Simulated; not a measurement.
Reaction (substitution at a C–C bond): `CC(N)S` + NH₃ → `NC(N)S` + CH₄

Calculated with an electronic-structure code (gas phase, PBE0-D4/def2-TZVP geometries, no zero-point term in ΔE). CBS: MP2 limit from def2 TZ/QZ plus the TZ coupled-cluster correction, frozen cores. This one scheme is used for every species. DFT in def2-TZVPP. One conformer a species, not always the lowest.

Task: Is it downhill or uphill in electronic energy at CCSD(T)/CBS, and by how much? (Estimate.)

Result: the program gave: Uphill: ΔE = +2.5 kcal/mol.

Task: What do these levels give: LDA (SPW92), PBE-D4, BHLYP-D4, CAM-B3LYP-D4, ωB97X-V, PBE, revPBE, r2SCAN0, BHLYP, CAM-B3LYP, LC-ωPBE, MP2/def2-TZVPP? (Best estimate.)

Result: The calculation gave: LDA (SPW92) -0.5, PBE-D4 0.0, BHLYP-D4 1.0, CAM-B3LYP-D4 0.6, ωB97X-V 1.1, PBE -0.2, revPBE -0.2, r2SCAN0 0.7, BHLYP 0.8, CAM-B3LYP 0.4, LC-ωPBE 1.2, MP2/def2-TZVPP 2.3 kcal/mol.

Largest T1 diagnostic among the species: 0.010.

From PBE to PBE0 (25 % exact exchange), in def2-TZVPP and without D4, ΔE moves by +0.8 kcal/mol. At CCSD(T), def2-SVP lies −3.2 kcal/mol from the extrapolated value and def2-TZVPP −0.6 kcal/mol. Leaving LDA and LC-ωPBE aside and taking each functional with its dispersion term where it has one, the values, not all of them listed here, spread over 1.8 kcal/mol, from BLYP-D4 to PBE-QIDH.

Wall-clock times of runs on species here (4 to 11 atoms): BLYP-D4/def2-TZVPP single point (4 runs), 0.25 to 3 s each; PBE0-D4/def2-TZVP vibrational analysis (4 runs), 1.7 s to 3.2 min each. They ran on 2 threads of AMD EPYC 7R13 or Arm Neoverse V1 (where recorded). Some hosts were shared with other jobs. The program was a development build.
